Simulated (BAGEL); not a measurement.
**Li2H2 ((LiH)2 ring) at NEVPT2(4,10)/cc-pVTZ (density fitting with qzvpp-jkfit)**

What is the vertical ionisation energy of Li2H2 ((LiH)2 ring) at NEVPT2(4,10)/cc-pVTZ (density fitting with qzvpp-jkfit)? 

Program for the calculation: BAGEL 1.2.2.

4 further runs of the same task are left out: 2 that didn't finish, 2 set aside as unsound or not needed. Runs told in other sessions of the task aren't counted.

## (1) Starting point

Li2H2 has 4 atoms, charge 0, and is taken as a singlet. The shape comes from GFN2-xTB, which is rough for such elements, and wasn't checked as a minimum.

Bond lengths: Li1–H2 1.684 Å, H2–Li3 1.685 Å, Li1–H4 1.686 Å, Li3–H4 1.684 Å. Angles: Li1–H2–Li3 81.5°, Li1–H4–Li3 81.5°, H2–Li1–H4 98.5°, H2–Li3–H4 98.5°.

## (2) The energy at NEVPT2(4,10)/cc-pVTZ (density fitting with qzvpp-jkfit)

The input, input.json:

```json
{ "bagel" : [

{
  "title" : "molecule",
  "basis" : "cc-pvtz.json",
  "df_basis" : "qzvpp-jkfit",
  "angstrom" : "true",
  "geometry" : [
    { "atom" : "Li", "xyz" : [    0.748450,    0.467780,   -0.657020 ] },
    { "atom" : "H", "xyz" : [   -0.711410,    1.057560,   -0.059410 ] },
    { "atom" : "Li", "xyz" : [   -0.748660,   -0.467860,    0.656490 ] },
    { "atom" : "H", "xyz" : [    0.711620,   -1.057470,    0.059940 ] }
  ]
},
{ "title" : "hf" },
{ "title" : "nevpt2", "nstate" : 1, "nact" : 10, "nclosed" : 2, "maxiter" : 200, "natocc" : "true", "frozen" : "false" },
{ "title" : "print", "file" : "orbitals.molden", "orbitals" : "true" }

]}
```

The basis set cc-pVTZ is read from a file made from the Basis Set Exchange's data (not shown).

On the command line:

```console
$ BAGEL_NUM_THREADS=1 BAGEL input.json > input.out
```

The log of the run:

```text
* using 1 threads per process

  ===============================================================
  ===============================================================

  *** Geometry ***

  { "atom" : "Li", "xyz" : [      1.414366,      0.883976,     -1.241588 ] },
  { "atom" : "H", "xyz" : [     -1.344370,      1.998499,     -0.112269 ] },
  { "atom" : "Li", "xyz" : [     -1.414762,     -0.884127,      1.240586 ] },
  { "atom" : "H", "xyz" : [      1.344767,     -1.998329,      0.113270 ] },

  Number of auxiliary basis functions:      138

  Since a DF basis is specified, we compute 2- and 3-index integrals:
    o Being stored without compression. Storage requirement is 0.009 GB

  Number of basis functions:       88
  Number of electrons      :        8

    * METHOD: MOLECULE                             0.03

  *** RHF ***

  === Nuclear Repulsion ===
     6.1407031289

      * DIIS with orbital gradients will be used.

  === RHF iteration (cc-pvtz.json) ===
      0        -16.02833877          0.00618368           0.00
      1        -16.04506562          0.00175892           0.00
      2        -16.04645487          0.00018754           0.00
      3        -16.04647222          0.00002848           0.00
      4        -16.04647274          0.00000350           0.00
      5        -16.04647275          0.00000030           0.00
      6        -16.04647275          0.00000005           0.00
      7        -16.04647275          0.00000001           0.00
    * SCF iteration converged.

    * Permanent dipole moment:
           (    0.000457,     0.000163,     0.001226) a.u.

    * METHOD: HF                                   0.05

  ---------------------------
      CASSCF calculation
  ---------------------------

    * nstate   :      1
    * nclosed  :      2
    * nact     :     10
    * nvirt    :     76
  === CASSCF iteration (cc-pvtz.json) ===

    * Using the second-order algorithm

      0  0       -16.04689190     1.06e-04      0.02

      1  0       -16.05222824     1.47e-03      0.07

      2  0       -16.07024890     9.23e-04      0.07

      3  0       -16.07561361     4.34e-04      0.09

      4  0       -16.08645167     6.37e-04      0.08

      5  0       -16.09046500     2.02e-04      0.08

      6  0       -16.09073929     4.79e-05      0.10

      7  0       -16.09755260     6.99e-04      0.07

      8  0       -16.10282331     2.67e-04      0.08

      9  0       -16.10462006     1.16e-04      0.08

     10  0       -16.10598801     2.53e-04      0.08

     11  0       -16.11208672     4.67e-04      0.08

     12  0       -16.11308209     9.91e-05      0.08

     13  0       -16.11309372     3.22e-05      0.09

     14  0       -16.11309400     1.12e-05      0.10

     15  0       -16.11309402     4.13e-06      0.10

     16  0       -16.11309402     1.57e-06      0.10

     17  0       -16.11309402     6.03e-07      0.10

     18  0       -16.11309402     2.33e-07      0.10

     19  0       -16.11309402     9.03e-08      0.09

     20  0       -16.11309402     3.51e-08      0.09

     21  0       -16.11309402     1.37e-08      0.08

     22  0       -16.11309402     5.36e-09      0.08

    * Second-order optimization converged. *

     guess   0:   closed 11........           open ..........

  === FCI iteration ===

      0  0       -16.04640813     6.63e-03      0.00
      1  0       -16.11134610     1.44e-03      0.00
      2  0       -16.11306911     1.70e-04      0.00
      3  0       -16.11309251     3.95e-05      0.00
      4  0       -16.11309396     7.87e-06      0.00
      5  0       -16.11309402     1.90e-06      0.00
      6  0       -16.11309402     4.34e-07      0.00
      7  0       -16.11309402     8.74e-08      0.00
      8  0       -16.11309402     1.74e-08      0.00
      9  0       -16.11309402     3.43e-09      0.00
     10  0       -16.11309402     8.69e-10      0.00
     11  0       -16.11309402     1.55e-10      0.00
     12  0 *     -16.11309402     3.20e-11      0.00

     * ci vector, state   0, <S^2> = 0.0000
       22........     0.9753706824
       2.2.......    -0.0560868485
       2..2......    -0.0507181241

  === DF-NEVPT2 calculation ===

    * 3-index integral transformation done
    * assembly done

      NEVPT2 correlation energy:   -0.0325378804      0.20

          (+0)     -0.0212506514
          (+0)'    -0.0014859760
          (+1)     -0.0026818768
          (+1)'    -0.0001972641
          (+2)     -0.0001527067
          (-1)     -0.0012035430
          (-1)'    -0.0015943478
          (-2)     -0.0039715146

      NEVPT2 total energy:        -16.1456319038

    * METHOD: NEVPT2                              39.19

    * METHOD: PRINT                                0.01

  ===============================================================
```

It took 40 s on 1 thread of Arm Neoverse V2, shared host; peak memory 2.6 GiB.

## (3) The doublet cation, same level

The input, input.json:

```json
{ "bagel": [

{
  "title": "molecule",
  "basis": "cc-pvtz.json",
  "df_basis": "qzvpp-jkfit",
  "angstrom": true,
  "geometry": [
    { "atom": "Li", "xyz": [       0.748450,       0.467780,      -0.657020 ] },
    { "atom": "H", "xyz": [      -0.711410,       1.057560,      -0.059410 ] },
    { "atom": "Li", "xyz": [      -0.748660,      -0.467860,       0.656490 ] },
    { "atom": "H", "xyz": [       0.711620,      -1.057470,       0.059940 ] }
  ]
},

{ "title": "hf", "charge": 2 },

{ "title": "casscf", "nstate": 1, "nact": 10, "nclosed": 2, "charge": 1, "nspin": 1, "maxiter": 200, "natocc": true },

{
  "title": "nevpt2",
  "nstate": 1,
  "nact": 10,
  "nclosed": 2,
  "charge": 1,
  "nspin": 1,
  "maxiter": 200,
  "natocc": true,
  "frozen": false
},

{ "title": "print", "file": "orbitals.molden", "orbitals": true }

]}
```

The basis set cc-pVTZ is read from a file made from the Basis Set Exchange's data (not shown).

On the command line:

```console
$ BAGEL_NUM_THREADS=1 BAGEL input.json > input.out
```

The log of the run:

```text
* using 1 threads per process

  ===============================================================
  ===============================================================

  *** Geometry ***

  { "atom" : "Li", "xyz" : [      1.414366,      0.883976,     -1.241588 ] },
  { "atom" : "H", "xyz" : [     -1.344370,      1.998499,     -0.112269 ] },
  { "atom" : "Li", "xyz" : [     -1.414762,     -0.884127,      1.240586 ] },
  { "atom" : "H", "xyz" : [      1.344767,     -1.998329,      0.113270 ] },

  Number of auxiliary basis functions:      138

  Since a DF basis is specified, we compute 2- and 3-index integrals:
    o Being stored without compression. Storage requirement is 0.009 GB

  Number of basis functions:       88
  Number of electrons      :        8

    * METHOD: MOLECULE                             0.03

  *** RHF ***

  === Nuclear Repulsion ===
     6.1407031289

      * DIIS with orbital gradients will be used.

  === RHF iteration (cc-pvtz.json) ===
      0        -15.02869808          0.01253891           0.00
      1        -15.08004667          0.00304557           0.00
      2        -15.08399128          0.00026377           0.00
      3        -15.08404101          0.00002040           0.00
      4        -15.08404120          0.00000151           0.00
      5        -15.08404120          0.00000015           0.00
      6        -15.08404120          0.00000004           0.00
      7        -15.08404120          0.00000001           0.00
      8        -15.08404120          0.00000000           0.00
    * SCF iteration converged.

    * Permanent dipole moment:
           (    0.000022,     0.000271,     0.000199) a.u.

    * METHOD: HF                                   0.06

  ---------------------------
      CASSCF calculation
  ---------------------------

    * nstate   :      1
    * nclosed  :      2
    * nact     :     10
    * nvirt    :     76
  === CASSCF iteration (cc-pvtz.json) ===

    * Using the second-order algorithm

      0  0       -15.76184105     5.46e-03      0.02

      1  0       -15.78480942     8.08e-04      0.07

      2  0       -15.79360997     5.04e-04      0.07

      3  0       -15.79732933     3.61e-04      0.06

      4  0       -15.79778712     1.70e-04      0.07

      5  0       -15.80125295     3.10e-04      0.06

      6  0       -15.80232658     7.47e-05      0.06

      7  0       -15.80494802     2.49e-04      0.06

      8  0       -15.80582501     7.44e-05      0.08

      9  0       -15.80584563     2.03e-05      0.08

     10  0       -15.80584598     5.69e-06      0.08

     11  0       -15.80584599     1.77e-06      0.08

     12  0       -15.80584600     5.86e-07      0.09

     13  0       -15.80584600     2.00e-07      0.09

     14  0       -15.80584600     6.93e-08      0.08

     15  0       -15.80584600     2.41e-08      0.08

     16  0       -15.80584600     8.36e-09      0.07

    * Second-order optimization converged. *

     guess   0:   closed 1.........           open .1........

  === FCI iteration ===

      0  0       -15.74768467     1.19e-02      0.00
      1  0       -15.80250954     3.38e-03      0.00
      2  0       -15.80569354     7.23e-04      0.00
      3  0       -15.80583925     1.30e-04      0.00
      4  0       -15.80584555     3.66e-05      0.00
      5  0       -15.80584596     9.32e-06      0.00
      6  0       -15.80584599     1.34e-06      0.00
      7  0       -15.80584600     2.46e-07      0.00
      8  0       -15.80584600     7.64e-08      0.00
      9  0       -15.80584600     5.25e-08      0.00
     10  0       -15.80584600     3.07e-08      0.00
     11  0       -15.80584600     6.68e-09      0.00
     12  0       -15.80584600     1.39e-09      0.00
     13  0       -15.80584600     4.15e-10      0.00
     14  0 *     -15.80584600     8.63e-11      0.00

     * ci vector, state   0, <S^2> = 0.7500
       2a........     0.9713894054
       aba.......    -0.1358234709
       .2.a......     0.0800076480
       aab.......    -0.0691112248
       .a2.......     0.0677666002
       baa.......    -0.0667122462

    * METHOD: CASSCF                               1.22

  === DF-NEVPT2 calculation ===

    * 3-index integral transformation done
    * assembly done

      NEVPT2 correlation energy:   -0.0296212353      0.20

          (+0)     -0.0206403629
          (+0)'    -0.0015475830
          (+1)     -0.0031974090
          (+1)'    -0.0003402766
          (+2)     -0.0002470459
          (-1)     -0.0009552268
          (-1)'    -0.0007883003
          (-2)     -0.0019050308

      NEVPT2 total energy:        -15.8354672307

    * METHOD: NEVPT2                              34.41

    * METHOD: PRINT                                0.01

  ===============================================================
```

Run time: 36 s. Hardware: 1 thread of Arm Neoverse V2, shared host; peak memory 2.5 GiB.

## (4) Results

At NEVPT2(4,10)/cc-pVTZ (density fitting with qzvpp-jkfit):

| quantity | value |
| --- | --- |
| singlet Li2H2: total energy | -16.14563 Eh |
| doublet cation: total energy | -15.83547 Eh |
| vertical ionisation energy (to the doublet cation) | 8.440 eV |

What this shows: Removing an electron at fixed nuclei costs 8.44 eV (195 kcal/mol).
